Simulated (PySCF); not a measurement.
# [NO2]+ (SMILES O=[N+]=O) at r2SCAN/STO-6G

What is the vertical ionisation energy of [NO2]+ at r2SCAN/STO-6G? Input form: a Python script.

The calculation is run with PySCF 2.14.0.

7 further runs of the same task are left out: 7 set aside as unsound or not needed.

**1. Starting point**

The species is [NO2]+ (3 atoms), meant as a singlet with charge +1. As SMILES, `O=[N+]=O`. Geometry: relaxed at PBE0-D4/def2-TZVP.

Bond lengths: O1–N2 1.110 Å, N2–O3 1.110 Å. Angles: O1–N2–O3 180.0°.

**2. The energy at r2SCAN/STO-6G**

The input, input.xyz:

```xyz
3

O     -0.572980     0.927020    -0.209580
N     -0.000010    -0.000010     0.000000
O      0.572990    -0.927010     0.209580
```

The input, run.py:

```python
from pyscf import gto, dft

mol = gto.Mole()
mol.atom = 'input.xyz'
mol.basis = 'sto-6g'
mol.charge = 1
mol.verbose = 3
mol.max_memory = 1860
mol.build()

mf = dft.RKS(mol)
mf.xc = 'r2scan'
mf.conv_tol = 1e-10
mf.grids.level = 5
mf.kernel()
if not mf.converged:
    mf = mf.newton().run(mf.mo_coeff, mf.mo_occ)

etot = mf.e_tot
print('E = %.10f Eh' % etot)
```

The run is started by

```console
$ OMP_NUM_THREADS=1 python run.py
```

Output:

```text
converged SCF energy = -203.801994562273
E = -203.8019945623 Eh
```

Run time: 1.4 s. Hardware: 1 thread of AMD EPYC 9R45 (Zen 5), shared host; peak memory 0.18 GiB.

**3. Doublet [NO2]2+ at the same level**

The input, run.py:

```python
from pyscf import gto, dft

molecule = gto.Mole()
molecule.atom = [
    ('O', (-0.572980, 0.927020, -0.209580)),
    ('N', (-0.000010, -0.000010, -0.000000)),
    ('O', (0.572990, -0.927010, 0.209580)),
]
molecule.charge = 2
molecule.basis = 'sto-6g'
molecule.verbose = 3
molecule.spin = 1
molecule.max_memory = 1860
molecule.build()

calc0 = dft.UKS(molecule)
calc0.xc = 'r2scan'
calc0.conv_tol = 1e-10
calc0.grids.level = 5
calc0.kernel()
if not calc0.converged:
    calc0 = calc0.newton().run(calc0.mo_coeff, calc0.mo_occ)

e_final = calc0.e_tot
print('E = %.10f Eh' % e_final)
```

The run is started by

```console
$ OMP_NUM_THREADS=1 python run.py
```

Output:

```text
converged SCF energy = -202.868257347509  <S^2> = 0.77754186  2S+1 = 2.0273548
E = -202.8682573475 Eh
```

Run time: 2.5 s. Hardware: 1 thread of AMD EPYC 9R45 (Zen 5), shared host; peak memory 0.2 GiB.

**4. Summary of results**

Level: r2SCAN/STO-6G.

| quantity | value |
| --- | --- |
| singlet [NO2]+: total energy | -203.80199 Eh |
| singlet [NO2]+: HOMO energy | -19.57 eV |
| singlet [NO2]+: LUMO energy | -12.08 eV |
| singlet [NO2]+: HOMO–LUMO gap | 7.48 eV |
| doublet [NO2]2+: total energy | -202.86826 Eh |
| doublet [NO2]2+: HOMO energy (highest over α and β) | -32.28 eV |
| doublet [NO2]2+: LUMO energy (lowest over α and β) | -30.89 eV |
| doublet [NO2]2+: ⟨S²⟩ | 0.778 |
| vertical ionisation energy (to the doublet dication) | 25.408 eV |

**Reading.** Removing an electron at fixed nuclei costs 25.41 eV (2452 kJ/mol). −ε(HOMO) before ionisation, 19.57 eV, is 5.84 eV below this ionisation energy. In a minimal basis such a difference can be off by several eV, whatever the method.
